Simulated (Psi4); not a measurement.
# PBE/6-31G (sweep point 3) run of CH2N2 (methanediimine)

What is the vertical ionisation energy of CH2N2 (methanediimine) at PBE/6-31G (sweep point 3)? 

The calculation is run with Psi4 1.11.

## (1) The structure to begin with

CH2N2 has 5 atoms, charge 0, and is taken as a singlet. SMILES: `N=C=N`. Geometry: relaxed at PBE0-D4/def2-TZVP.

Bond lengths: N1–C2 1.217 Å, C2–N3 1.217 Å, N1–H4 1.010 Å, N3–H5 1.010 Å. Angles: N1–C2–N3 171.2°, C2–N1–H4 119.5°, C2–N3–H5 119.5°.

## (2) A single-point energy at PBE/6-31G (sweep point 3)

File input.dat:

```
memory 1.6 GB

molecule geom {
  0 1
  N     -2.31115395    -0.37246502    -0.06612152
  C     -0.01528788    -0.26384356    -0.14297668
  N      2.26260688    -0.46464586    -0.38733716
  H     -3.34092240     1.17644900    -0.49537281
  H      3.40477625    -0.07547566     1.09180817
  units bohr
  symmetry c1
}

set {
  basis 6-31G
  puream true
  scf_type pk
  dft_radial_points 99
  dft_spherical_points 590
}

e_tot = energy('pbe')
print_variables()
```

Launch:

```sh
$ psi4 -i input.dat -o output.dat -n 1
```

output.dat:

```text
[...]
  Running in c1 symmetry.
[...]
  Nuclear repulsion =   60.379960346699470
[...]
  Multiplicity = 1
[...]
  Nalpha       = 11
  Nbeta        = 11
[...]
    Number of basis functions: 31
[...]
   @RKS iter   1:  -148.25915761472993    3.11051e-02   2.60180e-02 ADIIS/DIIS
[...]
   @RKS iter   8:  -148.55306316318089   -3.27862e-07   7.72336e-07 DIIS
[...]
    Orbital Energies [Eh]
    ---------------------
    Doubly Occupied:
       1A    -14.013863     2A    -14.013737     3A     -9.988974
       4A     -0.895381     5A     -0.838633     6A     -0.547177
       7A     -0.505732     8A     -0.364041     9A     -0.356837
      10A     -0.236501    11A     -0.234927
[...]
  @RKS Final Energy:  -148.55306316318089
   => Energetics <=
    Nuclear Repulsion Energy =             60.3799603466994697
    One-Electron Energy =                -319.7265383762463102
    Two-Electron Energy =                 130.5769863216879401
    DFT Exchange-Correlation Energy =     -19.7834714553220046
    Empirical Dispersion Energy =           0.0000000000000000
    VV10 Nonlocal Energy =                  0.0000000000000000
    Total Energy =                       -148.5530631631808944
[...]
 Multipole Moments:
 ------------------------------------------------------------------------------------
     Multipole            Electronic (a.u.)      Nuclear  (a.u.)        Total (a.u.)
 ------------------------------------------------------------------------------------
 L = 1.  Multiply by 2.5417464519 to convert [e a0] to [Debye]
 Dipole X            :         -0.0020446            0.0505563            0.0485117
 Dipole Y            :         -0.0340666            0.8717852            0.8377185
 Dipole Z            :         -0.0185356            0.4722775            0.4537419
 Magnitude           :                                                    0.9539431
[...]
```

Run time: 7.8 s. Hardware: 1 thread of Intel Xeon at 2.70GHz, shared host; peak memory 0.46 GiB.

## (3) The doublet cation

File job.dat:

```
memory 1.6 GB

molecule {
  1 2
  N     -2.31115395    -0.37246502    -0.06612152
  C     -0.01528788    -0.26384356    -0.14297668
  N      2.26260688    -0.46464586    -0.38733716
  H     -3.34092240     1.17644900    -0.49537281
  H      3.40477625    -0.07547566     1.09180817
  units au
  symmetry c1
}

set {
  basis 6-31G
  reference uks
  puream true
  scf_type pk
  dft_radial_points 99
  dft_spherical_points 590
  maxiter 100
}

energy("pbe")
```

Launch:

```sh
$ psi4 job.dat job.out -n 1
```

job.out:

```text
[...]
  Running in c1 symmetry.
[...]
  Nuclear repulsion =   60.379960346699470
[...]
  Multiplicity = 2
[...]
  Nalpha       = 11
  Nbeta        = 10
[...]
    Number of basis functions: 31
[...]
   @UKS iter   1:  -148.05096486514225    2.39298e-01   1.60595e-02 DIIS/ADIIS
[...]
   @UKS iter  14:  -148.16669084567724   -2.70447e-09   1.30051e-07 DIIS
[...]
   @S^2 Observed:                7.643061099E-01
[...]
    Orbital Energies [Eh]
    ---------------------
    Alpha Occupied:
       1A    -14.376004     2A    -14.375872     3A    -10.316803
       4A     -1.231303     5A     -1.179253     6A     -0.863322
       7A     -0.825673     8A     -0.709907     9A     -0.674165
      10A     -0.604214    11A     -0.559958
    Alpha Virtual:
      12A     -0.326066    13A     -0.304528    14A     -0.203835
      15A     -0.147119    16A     -0.058105    17A      0.189140
      18A      0.224368    19A      0.243141    20A      0.295595
      21A      0.307729    22A      0.366178    23A      0.415934
      24A      0.426748    25A      0.527979    26A      0.597848
[...]
  @UKS Final Energy:  -148.16669084567724
   => Energetics <=
    Nuclear Repulsion Energy =             60.3799603466994697
    One-Electron Energy =                -312.4993147435499168
    Two-Electron Energy =                 123.3733104234522102
    DFT Exchange-Correlation Energy =     -19.4206468722790078
    Empirical Dispersion Energy =           0.0000000000000000
    VV10 Nonlocal Energy =                  0.0000000000000000
    Total Energy =                       -148.1666908456772376
[...]
 Multipole Moments:
 ------------------------------------------------------------------------------------
     Multipole            Electronic (a.u.)      Nuclear  (a.u.)        Total (a.u.)
 ------------------------------------------------------------------------------------
 L = 1.  Multiply by 2.5417464519 to convert [e a0] to [Debye]
 Dipole X            :         -0.0137502            0.0505563            0.0368061
 Dipole Y            :         -0.2277198            0.8717852            0.6440653
 Dipole Z            :         -0.1228510            0.4722775            0.3494265
 Magnitude           :                                                    0.7336714
[...]
```

Wall time 12 s (1 thread of Intel Xeon at 2.70GHz, shared host); peak memory 0.46 GiB.

## (4) Results

Level: PBE/6-31G (sweep point 3).

| quantity | value |
| --- | --- |
| singlet CH2N2: total energy | -148.55306 Eh |
| singlet CH2N2: dipole moment | 2.42 D |
| singlet CH2N2: HOMO energy | -6.39 eV |
| singlet CH2N2: LUMO energy | -0.05 eV |
| singlet CH2N2: HOMO–LUMO gap | 6.35 eV |
| doublet cation: total energy | -148.16669 Eh |
| doublet cation: HOMO energy (highest over α and β) | -14.79 eV |
| doublet cation: LUMO energy (lowest over α and β) | -14.57 eV |
| doublet cation: ⟨S²⟩ | 0.764 |
| vertical ionisation energy (to the doublet cation) | 10.514 eV |

**Reading.** The vertical ionisation energy comes to 10.51 eV (242 kcal/mol). The negative HOMO energy of the first species, 6.39 eV, lies 4.12 eV below that difference.
